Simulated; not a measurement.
A nudged elastic band was laid between two geometries of CH$_{6}$NSi (9 atoms, charge 0, multiplicity 2).

All numbers below come from UKS B3LYP-D4/def2-mTZVP.

```
movable images  : 5
climbing image  : yes
spring          : 5.0 eV/Å²
optimiser       : quadratic models (default)
start path      : through a guess of the saddle point
force threshold : 0.05 eV/Å
iteration limit : 60
end points      : relaxed
```

First end point:

```xyz
9
Properties=species:S:1:pos:R:3
C -0.915 0.612 -1.096
Si 0.563 0.206 -0.065
N 0.145 -0.993 1.113
H -1.654 -0.134 -1.366
H -1.094 1.599 -1.508
H 1.083 1.493 0.481
H 1.660 -0.403 -0.865
H 0.855 -1.618 1.470
H -0.555 -0.808 1.819
```

Last end point:

```xyz
9
Properties=species:S:1:pos:R:3
C -0.865 0.705 -1.113
Si 0.501 1.024 0.053
N 0.378 -0.769 1.045
H -1.905 0.653 -0.796
H -0.774 1.040 -2.144
H 0.338 -1.536 0.375
H 1.725 0.559 -0.715
H 1.164 -0.920 1.675
H -0.473 -0.802 1.603
```

(1) Which bonds break or form, and what moves?

(2) What energy profile does the band end with?

(3) What is the geometry of the highest image?

The band took 55 iterations and of the order of 19 core-minutes.

Answers

(1) Bonds broken: Si2–H6. Bonds formed: N3–H6.

(2) The forces met the threshold. The highest image is number 2 of 0 to 6, 275.7 kJ/mol above the first end and 149.9 kJ/mol above the last; the last end lies 125.8 kJ/mol above the first. The profile has 2 maxima (images 2, 4) with wells between them (image 3): this band takes more than one step, which may be the mechanism or a detour left from its start path. Neighbouring images differ by up to 2.8 eV, so the band resolves the path poorly. A vibrational analysis at the climbing image gives one clearly imaginary mode, 1448i cm⁻¹: a first-order saddle point.

```csv
image,path coordinate (Å),energy (kJ/mol),Si2–H6 (Å),N3–H6 (Å)
0,0.00,0.0,1.49,2.73
1,1.30,6.1,1.49,2.64
2,2.60,275.7,1.73,1.38
3,5.35,127.1,2.57,1.02
4,8.10,206.5,3.08,1.02
5,10.85,126.9,2.62,1.02
6,13.60,125.8,2.59,1.02
```

(3) 
```xyz
9
Properties=species:S:1:pos:R:3
C -0.962 0.523 -1.295
Si 0.473 0.438 -0.267
N 0.382 -0.724 1.202
H -1.969 0.512 -0.890
H -0.892 1.004 -2.267
H 0.885 0.546 1.411
H 1.723 0.000 -0.939
H 0.922 -1.585 1.281
H -0.474 -0.760 1.746
```

The run took 9.6 min on 2 threads of Arm Neoverse V1 (shared host), peak memory 0.2 GiB.
